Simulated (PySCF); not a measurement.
PySCF input (M06-L/def2-TZVPD):

```python
from pyscf import gto, scf, dft

mol = gto.M(
    atom='''
    P     0.00000000    0.00000000    0.00000000
    H     0.01153407    1.31627200   -0.47059855
    H     1.13540986   -0.67067869   -0.46389931
    H    -1.14728752   -0.65050087   -0.46340908
    H     0.00034359    0.00490756    1.39790694
    ''',
    basis='def2-tzvpd',
    charge=1,
    spin=0,
    verbose=4,
)

mf = dft.RKS(mol, xc='m06l').density_fit(auxbasis='def2-universal-jkfit')
mf.grids.level = 4
mf.conv_tol = 1e-9
mf.max_cycle = 100
mf.max_memory = 1500
mf.kernel()
if not mf.converged:
    mf = mf.newton()
    mf.kernel(mf.make_rdm1())
mf.analyze()
```

End of the output:

```
Extra cycle  E= -343.458435281877  delta_E= 1.14e-13  |g|= 1.27e-06  |ddm|= 5.78e-06
converged SCF energy = -343.458435281877
**** SCF Summaries ****
Total Energy =                        -343.458435281877200
Nuclear Repulsion Energy =              24.103711244211937
One-electron Energy =                 -516.213188982489442
Two-electron Energy =                  148.651042456400290
Two-electron Coulomb Energy =          173.123029029861300
DFT Exchange-Correlation Energy =      -24.471986573461013
HOMO-LUMO gap [eV] =                    11.123040254514869
**** MO energy ****
MO #1   energy= -77.0849848771854  occ= 2
MO #2   energy= -6.84409512551136  occ= 2
MO #3   energy= -4.95302310354915  occ= 2
MO #4   energy= -4.95302289312768  occ= 2
MO #5   energy= -4.95302260794031  occ= 2
MO #6   energy= -0.926133882298712 occ= 2
MO #7   energy= -0.666083392647383 occ= 2
MO #8   energy= -0.66608030337236  occ= 2
MO #9   energy= -0.666079502365038 occ= 2
MO #10  energy= -0.257315309084343 occ= 0
MO #11  energy= -0.25731336096785  occ= 0
MO #12  energy= -0.257309232688554 occ= 0
MO #13  energy= -0.230385998903563 occ= 0
MO #14  energy= -0.140424539838385 occ= 0
MO #15  energy= -0.140420160913729 occ= 0
MO #16  energy= -0.0815700127058085 occ= 0
MO #17  energy= -0.0815692694123318 occ= 0
MO #18  energy= -0.0815691064615665 occ= 0
MO #19  energy= -0.0798211283133941 occ= 0
MO #20  energy= 0.000640037876748781 occ= 0
MO #21  energy= 0.00064063173868628 occ= 0
MO #22  energy= 0.000641636351015793 occ= 0
MO #23  energy= 0.0651239640996525 occ= 0
MO #24  energy= 0.0651240805242454 occ= 0
MO #25  energy= 0.0651250204442631 occ= 0
MO #26  energy= 0.0752905946538323 occ= 0
MO #27  energy= 0.0855578224410081 occ= 0
MO #28  energy= 0.0855588999983084 occ= 0
MO #29  energy= 0.0860413378295177 occ= 0
MO #30  energy= 0.0860421332274798 occ= 0
MO #31  energy= 0.0860423963458559 occ= 0
MO #32  energy= 0.226165358587586  occ= 0
MO #33  energy= 0.226165835587597  occ= 0
MO #34  energy= 0.226170750188657  occ= 0
MO #35  energy= 0.248735497531918  occ= 0
MO #36  energy= 0.264444008517213  occ= 0
MO #37  energy= 0.264444502810703  occ= 0
MO #38  energy= 0.334888117120488  occ= 0
MO #39  energy= 0.334890034280357  occ= 0
MO #40  energy= 0.33489033858774   occ= 0
MO #41  energy= 0.44779860807127   occ= 0
MO #42  energy= 0.447800077451661  occ= 0
MO #43  energy= 0.447809472852284  occ= 0
MO #44  energy= 0.598039416273584  occ= 0
MO #45  energy= 0.846201512252745  occ= 0
MO #46  energy= 0.846215327189957  occ= 0
MO #47  energy= 0.846221964305444  occ= 0
MO #48  energy= 1.04216131808395   occ= 0
MO #49  energy= 1.04217517180167   occ= 0
MO #50  energy= 1.04218290414747   occ= 0
MO #51  energy= 1.06696104517672   occ= 0
MO #52  energy= 1.06696383175218   occ= 0
MO #53  energy= 1.09729422897915   occ= 0
MO #54  energy= 1.0972983857704    occ= 0
MO #55  energy= 1.09730041334626   occ= 0
MO #56  energy= 1.33034180568102   occ= 0
MO #57  energy= 1.51937960383669   occ= 0
MO #58  energy= 1.5193831467255    occ= 0
MO #59  energy= 1.51938350777601   occ= 0
MO #60  energy= 1.70560920935088   occ= 0
MO #61  energy= 1.70561208401078   occ= 0
MO #62  energy= 1.73458161175309   occ= 0
MO #63  energy= 1.73459257876703   occ= 0
MO #64  energy= 1.73460159513455   occ= 0
MO #65  energy= 1.93132477016634   occ= 0
MO #66  energy= 1.93134260642918   occ= 0
MO #67  energy= 1.93135042403108   occ= 0
MO #68  energy= 2.35223275738596   occ= 0
MO #69  energy= 2.37768875540001   occ= 0
MO #70  energy= 2.37773120464377   occ= 0
MO #71  energy= 2.37775176107608   occ= 0
MO #72  energy= 2.45598643204659   occ= 0
MO #73  energy= 2.722595282059     occ= 0
MO #74  energy= 2.72261294124151   occ= 0
MO #75  energy= 2.72264888871583   occ= 0
MO #76  energy= 7.14890573542953   occ= 0
MO #77  energy= 7.14890673973594   occ= 0
MO #78  energy= 7.14891194974846   occ= 0
MO #79  energy= 14.5604717822304   occ= 0
 ** Mulliken pop on meta-lowdin orthogonal AOs  **
 ** Mulliken pop  **
pop of  0 P 1s            1.99995
pop of  0 P 2s            1.99574
pop of  0 P 3s            1.32304
pop of  0 P 4s            0.00784
pop of  0 P 5s            0.00083
pop of  0 P 6s            0.00010
pop of  0 P 2px           1.99988
pop of  0 P 2py           1.99988
pop of  0 P 2pz           1.99988
pop of  0 P 3px           0.99183
pop of  0 P 3py           0.99183
pop of  0 P 3pz           0.99183
pop of  0 P 4px           0.01874
pop of  0 P 4py           0.01874
pop of  0 P 4pz           0.01874
pop of  0 P 5px           0.00031
pop of  0 P 5py           0.00031
pop of  0 P 5pz           0.00031
pop of  0 P 6px           0.00075
pop of  0 P 6py           0.00075
pop of  0 P 6pz           0.00075
pop of  0 P 3dxy          0.00548
pop of  0 P 3dyz          0.00276
pop of  0 P 3dz^2         0.00818
pop of  0 P 3dxz          0.00270
pop of  0 P 3dx2-y2       0.00543
pop of  0 P 4dxy          0.00145
pop of  0 P 4dyz          0.00073
pop of  0 P 4dz^2         0.00216
pop of  0 P 4dxz          0.00071
pop of  0 P 4dx2-y2       0.00144
pop of  0 P 5dxy          0.00006
pop of  0 P 5dyz          0.00003
pop of  0 P 5dz^2         0.00009
pop of  0 P 5dxz          0.00003
pop of  0 P 5dx2-y2       0.00006
pop of  0 P 4f-3          0.00154
pop of  0 P 4f-2          0.00000
pop of  0 P 4f-1          0.00000
pop of  0 P 4f+0          0.00192
pop of  0 P 4f+1          0.00000
pop of  0 P 4f+2          0.00000
pop of  0 P 4f+3          0.00000
pop of  1 H 1s            0.87237
pop of  1 H 2s            0.01444
pop of  1 H 3s            0.00138
pop of  1 H 2px           0.00057
pop of  1 H 2py           0.00564
pop of  1 H 2pz           0.00122
pop of  1 H 3px           0.00252
pop of  1 H 3py           0.00041
pop of  1 H 3pz           0.00225
pop of  2 H 1s            0.87237
pop of  2 H 2s            0.01444
pop of  2 H 3s            0.00138
pop of  2 H 2px           0.00434
pop of  2 H 2py           0.00189
pop of  2 H 2pz           0.00120
pop of  2 H 3px           0.00095
pop of  2 H 3py           0.00197
pop of  2 H 3pz           0.00226
pop of  3 H 1s            0.87237
pop of  3 H 2s            0.01444
pop of  3 H 3s            0.00138
pop of  3 H 2px           0.00442
pop of  3 H 2py           0.00181
pop of  3 H 2pz           0.00120
pop of  3 H 3px           0.00092
pop of  3 H 3py           0.00200
pop of  3 H 3pz           0.00226
pop of  4 H 1s            0.87236
pop of  4 H 2s            0.01444
pop of  4 H 3s            0.00138
pop of  4 H 2px           0.00057
pop of  4 H 2py           0.00057
pop of  4 H 2pz           0.00628
pop of  4 H 3px           0.00252
pop of  4 H 3py           0.00252
pop of  4 H 3pz           0.00014
 ** Mulliken atomic charges  **
charge of    0P =      0.60317
charge of    1H =      0.09921
charge of    2H =      0.09920
charge of    3H =      0.09920
charge of    4H =      0.09921

WARN: System has nonzero charge 1; the dipole moment is origin-dependent.
Location of origin: [0. 0. 0.]

Dipole moment(X, Y, Z, Debye):  0.00001,  0.00001,  0.00005
```
